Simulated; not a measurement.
`COC1(F)C=C1`, charge 0, multiplicity 1.

(1) Give a relaxed structure at PBE0-D4/def2-TZVP. (An estimate is asked.)

## Answers

(1) The calculation gave: 
Z-matrix (Å, degrees):
```
C
O 1 1.414
H 1 1.097 2 110.9
H 1 1.089 2 106.8 3 -118.8
H 1 1.093 2 111.3 3 121.9
C 2 1.364 1 113.8 3 -58.0
C 6 1.446 2 122.2 1 147.3
F 6 1.385 2 109.2 1 -67.0
C 6 1.457 2 125.3 1 81.8
H 7 1.078 6 147.7 2 68.7
H 9 1.078 6 149.3 2 -74.9
```
This is one stationary point; other conformers may exist.

Wall time of a run on this molecule (11 atoms): PBE0-D4/def2-TZVP relaxation, 25 s. It ran on 4 threads of Arm Neoverse V2. The host was shared with other jobs. The program was a development build.
